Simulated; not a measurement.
Input file for the program: R-CCSD(T)/aug-cc-pVDZ on NH3 (SMILES N) with ghost functions, monomers drawn apart or pushed together.

Input:
```yaml
crystal:
  periodic: [false, false, false]
  atoms:
    - {symbol: N, position_ang: [0.35436770, 0.17300541, 3.14504960]}
    - {symbol: H, position_ang: [0.74979568, -0.19734759, 4.00162005]}
    - {symbol: H, position_ang: [-0.39126008, 0.80908300, 3.40410104]}
    - {symbol: H, position_ang: [-0.07453600, -0.59858671, 2.64510417]}
basis:
  gaussian:
    orbitals: aug-cc-pVDZ
    ghost_atoms:
      - {symbol: C, position_ang: [-0.79871167, 0.06319504, -1.83228020]}
      - {symbol: Se, position_ang: [-0.60524658, 0.35728083, 0.09725114]}
      - {symbol: C, position_ang: [1.31832782, 0.72986739, 0.10269614]}
      - {symbol: H, position_ang: [-0.17823772, -0.77308409, -2.14771730]}
      - {symbol: H, position_ang: [-1.84516937, -0.16982911, -2.01792372]}
      - {symbol: H, position_ang: [-0.52507466, 0.96420178, -2.37730074]}
      - {symbol: H, position_ang: [1.85964807, -0.11303527, -0.32245243]}
      - {symbol: H, position_ang: [1.58658715, 0.85643504, 1.14919283]}
      - {symbol: H, position_ang: [1.52512881, 1.63788108, -0.45972760]}
magnetization: {spin_polarized: false}
correlation: {method: ccsd_t, electrons: outside_noble_gas}
scf: {lower_state_search: off}
```

The head of its log:

```
Functional definition: HF
[...]
these checks for a lower state are left out or cut short: stability, starts, cluster_reference, orbital_swaps, neighbouring_geometries, increment
integrals: 0.66 GiB planned
1434 factors; integrals over basis functions are off by at most 1.0e-3 eV
mean field: 0.41 GiB planned
mean field evaluation 1: about -1527.4506 eV, gradient 3.1e1 eV
mean field evaluation 2: about -1527.4504 eV, gradient 3.1e1 eV
mean field evaluation 4: about -1529.4266 eV, gradient 1.6e0 eV
mean field evaluation 8: about -1529.4382 eV, gradient 6.5e-4 eV
mean field -1529.43824539 eV, -56.2058188275 hartree, gradient 2.8e-6 eV, S^2 0.000000; 0 other end points of the search recorded, 0 dependent functions left out
1 core orbitals not correlated
reference -1529.43824539 eV, -56.2058188275 hartree; 4, 4 occupied and 181, 181 virtual orbitals, 1434 factors
```

**Question.** Give the final energy of this run.

**Answer.** -56.4264 hartree (reference determinant -56.2058, T1 diagnostic 0.010).
